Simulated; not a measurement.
Ideal-gas functions of C2H4F2O, SMILES `COC(F)F` at 600 K and 1 bar, from a frequency run at PBE0-D4/def2-TZVP.

Molar mass 82.05 g/mol, point group C1 (symmetry number 1), electronic degeneracy 1, moments of inertia 53.503, 123.13, 163.39 u Å². Harmonic wavenumbers (cm⁻¹, unscaled): 108, 167, 293, 483, 550, 673, 1062, 1087, 1155, 1179, 1202, 1266, 1385, 1402, 1482, 1488, 1504, 3030, 3046, 3108, 3171.

Use S(trans) = R[1.5 ln M + 2.5 ln T − 1.1517]; rotational temperatures θ = 24.2544 K / I; S(rot) = R[ln(√π/σ · √(T³/θAθBθC)) + 1.5]; for each mode x = 1.438777 ν̃/T, S = R[x/(eˣ − 1) − ln(1 − e⁻ˣ)] and H = RT x/(eˣ − 1); 1 cm⁻¹ = 0.0119627 kJ/mol; R = 8.31446 J/(mol·K).

Task: By hand: the entropy, in J/(mol·K).

Result: Translation 178.4. Rotation: θ = 0.4533, 0.197, 0.1484 K, giving 115.0. Vibration, mode by mode: 19.57, 15.98, 11.42, 7.54, 6.59, 5.18, 2.48, 2.36, 2.08, 1.99, 1.90, 1.68, 1.34, 1.30, 1.11, 1.10, 1.07, 0.05, 0.05, 0.04, 0.04, in all 84.9. Electronic 0.0. Sum 378.3 J/(mol·K).

Task: By hand: H − E and G − E in kJ/mol, counted from the electronic energy.

Result: Zero-point energy ½ × 28841 × 0.0119627 = 172.5; thermal vibration 27.3; translation, rotation and pV give 4 RT = 20.0. H − E = 219.8 kJ/mol, and G − E = 219.8 − 600 × 378.3/1000 = -7.2 kJ/mol.

Vibration gives 22 % of the entropy, 19.6 J/(mol·K) of it from the mode under 150 cm⁻¹: soft modes count most, and the harmonic formula is weakest for them. The sum counts one conformer and one mirror image; others add a mixing term.

Wall times of runs on this molecule (9 atoms): PBE0-D4/def2-TZVP relaxation, 15 s; PBE0-D4/def2-TZVP vibrational analysis, 47 s. They ran on one NVIDIA H100 GPU, with 2 threads of AMD EPYC 7R13. The hosts and some GPUs were shared, so the times are rough. The program was a development build.
